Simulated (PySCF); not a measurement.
Compound: C4H7O (doublet state).
Structure used (PBE0-D3(BJ)/def2-SVP), in Å, numbered top down from 1:
```xyz
12
C4H7O angstrom
C     -2.2029   -0.4462    0.0026
C     -0.8322    0.0702   -0.1806
O      0.0685   -0.7272    0.5471
C      1.3682   -0.4022    0.4930
C      1.9430    0.6057   -0.1745
H     -3.0371    0.0202   -0.5240
H     -2.3829   -1.2796    0.6834
H     -0.7505    1.1289    0.1544
H     -0.5450    0.0801   -1.2554
H      1.9572   -1.0988    1.0976
H      1.3916    1.3204   -0.7873
H      3.0246    0.7270   -0.1082
```

The hyperfine couplings belong to this conformer and change with its torsions.

Identity: `C(OC[CH2])=C` [radical].

Theory: UKS B3LYP, IGLO-III on C O, pcH-1 on H, non-relativistic, mean-field spin-orbit, GIAO in PySCF 2.14.0. The structure is a single PBE0-D3(BJ)/def2-SVP conformer in the gas phase; no vibrational or solvent corrections. Stability of the SCF solution: not tested.

Problem. Predict the first-order ENDOR lines of H8/H9 and H6/H7 under fast tumbling at B = 337.3 mT (X band).

Solution. ν± = |νn ± a/2|, one line for each electron-spin manifold; νn = |g_N| × 7.62259 MHz/T × B.

```tsv
nuclei	isotope	g_N	νn (MHz)	a_iso (MHz)	lower line (MHz)	upper line (MHz)
H8/H9	1H	5.5857	14.36	121.63	46.45	75.18
H6/H7	1H	5.5857	14.36	-65.83	18.55	47.27
```

Problem. Which pairs are centred on the nuclear Larmor frequency, and which on half the coupling?

Solution. No pair is centred on νn. Centred on |a|/2 and split by 2νn: H8/H9 and H6/H7.

Problem. At what field would the lower line of H6/H7 fall to zero frequency?

Solution. Where νn = |a|/2, that is B = 32.91 MHz/(5.5857 × 7.62259 MHz/T) = 773 mT, as far as first order holds there.

Means are taken over nuclei equivalent by connectivity, which assumes that they swap fast. The 1H value of +121.6 MHz is a mean of couplings from 115.0 to 128.2 MHz in this one geometry, not an average over conformers.

The Mulliken spin populations are largest on C1 (+1.10) and C2 (-0.09). C1 is the only atom above +0.15. The angles at C1 add up to 360.0°, so it is planar; its axial dipolar tensor and the negative couplings of its protons fit spin in a p orbital normal to that plane.

On one thread, x86-64 server, on a shared host, this took 26 s wall.
